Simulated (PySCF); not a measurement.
**singlet CH4N+: levels of theory compared**

We compute a comparison of 4 runs (BCCD(T)/STO-3G, CCSDT(Q)/STO-3G, CCSDTQ/STO-3G, QCISD(T)/STO-3G) of singlet CH4N+. 

The calculation is run with PySCF 2.14.0.

4 further runs of the same task are left out: 4 set aside as unsound or not needed.

**1. Starting point**

CH4N+: 6 atoms, total charge +1, spin state singlet. SMILES of the parent species: `C[NH]`. The coordinates come from a PBE0-D4/def2-TZVP relaxation. That shape belongs to the parent species and isn't relaxed for this state.

Bond lengths: C1–N2 1.430 Å, C1–H3 1.101 Å, C1–H4 1.091 Å, C1–H5 1.101 Å, N2–H6 1.025 Å. Angles: C1–N2–H6 106.9°, N2–C1–H3 111.4°, N2–C1–H4 110.8°, N2–C1–H5 111.7°, H3–C1–H4 108.5°, H3–C1–H5 105.6°, H4–C1–H5 108.6°.

**2. The energy at BCCD(T)/STO-3G (run 1)**

Input file job.py:

```python
from pyscf import gto, scf, cc
from pyscf.cc.bccd import bccd_kernel_

molecule = gto.M(
    atom='''
C       -0.068100      -0.273300      -0.237300
N       -0.284200       0.423100       0.992400
H       -0.267300       0.373500      -1.106000
H       -0.712900      -1.151300      -0.303700
H        0.978900      -0.597100      -0.342200
H        0.353600       1.225100       0.996700
''',
    charge=1,
    basis='sto-3g',
    max_memory=1860,
    verbose=4,
)

mf = scf.RHF(molecule)
mf.conv_tol = 1e-10
mf.kernel()
if not mf.converged:
    mf = mf.newton().run(mf.mo_coeff, mf.mo_occ)

mycc = cc.CCSD(mf, frozen=2).run()
mycc = bccd_kernel_(mycc, diis=True)
e_t = mycc.ccsd_t()
etot = mycc.e_tot + e_t
print('E(%s) = %.9f' % ('BCCD(T)', etot))
```

Command:

```
$ OMP_NUM_THREADS=1 python job.py
```

Output:

```text
PySCF version 2.14.0

[... 58 lines left out ...]
converged SCF energy = -93.0872336570721
[... 12 lines left out ...]
Init t2, MP2 energy = -93.1814937922227  E_corr(MP2) -0.0942601351506298
[... 15 lines left out ...]
CCSD converged
[... 28 lines left out ...]
CCSD converged
[... 25 lines left out ...]
CCSD converged
[... 21 lines left out ...]
CCSD converged
[... 19 lines left out ...]
CCSD converged
[... 3 lines left out ...]
E(BCCD(T)) = -93.221346503
```

Wall time 0.8 s (1 thread of Arm Neoverse V2, shared host); peak memory 0.1 GiB.

**3. The energy at CCSDT(Q)/STO-3G (run 2)**

Input file job.py:

```python
from pyscf import gto, cc

molecule = gto.M(
    atom='''
C       -0.068100      -0.273300      -0.237300
N       -0.284200       0.423100       0.992400
H       -0.267300       0.373500      -1.106000
H       -0.712900      -1.151300      -0.303700
H        0.978900      -0.597100      -0.342200
H        0.353600       1.225100       0.996700
''',
    charge=1,
    verbose=3,
    max_memory=1860,
    spin=0,
    basis='sto-3g',
)

mf = molecule.RHF()
mf.conv_tol = 1e-10
mf.kernel()
if not mf.converged:
    mf = mf.newton().run(mf.mo_coeff, mf.mo_occ)

mycc = cc.CCSDT(mf, frozen=2)
mycc.kernel()
e_bracket, e_q = mycc.ccsdt_q()
etot = mycc.e_tot + e_q
print('E = %.10f Eh' % etot)
```

Command:

```
$ OMP_NUM_THREADS=1 python job.py
```

Output:

```text
converged SCF energy = -93.0872336570721
_make_eris_incore_RCCSDT

WARN: A large `blksize` is being used, which may cause large memory consumption
      for storing contraction intermediates. If memory is sufficient, consider using
      `pyscf.cc.rccsdt_highm.RCCSDT` instead.

WARN: A large `blksize_oovv` is being used, which may cause large memory consumption
      for storing contraction intermediates. If memory is sufficient, consider using
      `pyscf.cc.rccsdt_highm.RCCSDT` instead.

WARN: A large `blksize_oooo` is being used, which may cause large memory consumption
      for storing contraction intermediates. If memory is sufficient, consider using
      `pyscf.cc.rccsdt_highm.RCCSDT` instead.

RCCSDT converged
E(RCCSDT) = -93.2222004061899   E_corr = -0.134966749117832
E_corr(same-spin) = -0.0122898938492491
E_corr(oppo-spin) = -0.122676855268583
_make_eris_incore_RCCSDT
E = -93.2223453260 Eh
```

Wall time 1.2 s (1 thread of Arm Neoverse V2, shared host); peak memory 0.12 GiB.

Run 3 isn't shown in full; the table further down has it.

**4. A single-point energy at QCISD(T)/STO-3G (run 4)**

Input file input.py:

```python
from pyscf import gto, scf, cc

mol = gto.M(
    atom='''
C     -0.068100    -0.273300    -0.237300
N     -0.284200     0.423100     0.992400
H     -0.267300     0.373500    -1.106000
H     -0.712900    -1.151300    -0.303700
H      0.978900    -0.597100    -0.342200
H      0.353600     1.225100     0.996700
''',
    max_memory=1860,
    charge=1,
    verbose=3,
    basis='sto-3g',
)

mf = scf.RHF(mol)
mf.conv_tol = 1e-10
mf.kernel()
if not mf.converged:
    mf = mf.newton().run(mf.mo_coeff, mf.mo_occ)

mycc = cc.QCISD(mf, frozen=2)
mycc.kernel()
e_t = mycc.qcisd_t()
e_final = mycc.e_tot + e_t
print(f'total energy: {e_final:.8f} hartree')
```

Command:

```
$ OMP_NUM_THREADS=1 python input.py
```

Output:

```text
converged SCF energy = -93.0872336570721
E(QCISD) = -93.21964179943608  E_corr = -0.1324081423640073
QCISD(T) correction = -0.00203198445485443
total energy: -93.22167378 hartree
```

It took 0.6 s on 1 thread of Arm Neoverse V2, shared host; peak memory 0.1 GiB.

**5. All runs side by side**

```
run            level  energy (Eh)  correlation energy (mEh)  wall time
  1   BCCD(T)/STO-3G   -93.221347                    -134.1      0.8 s
  2  CCSDT(Q)/STO-3G   -93.222345                    -135.1      1.2 s
  3    CCSDTQ/STO-3G   -93.222362                    -135.1       27 s
  4  QCISD(T)/STO-3G   -93.221674                    -134.4      0.6 s
```

**6. Results**

```
                                          quantity         value
                               run 4: total energy  -93.22167 Eh
        run 4: HOMO energy (Hartree–Fock orbitals)     -21.08 eV
        run 4: LUMO energy (Hartree–Fock orbitals)      -7.08 eV
      run 4: HOMO–LUMO gap (Hartree–Fock orbitals)      13.99 eV
run 4: correlation energy (2 core orbitals frozen)    -134.4 mEh
                             run 4: (T) correction     -2.03 mEh
                              run 4: T1 diagnostic         0.023
```

**Reading.** In runs 1, 2, 3, 4 the basis is minimal, so the values are rough. All runs together took 30 s, the longest 27 s.
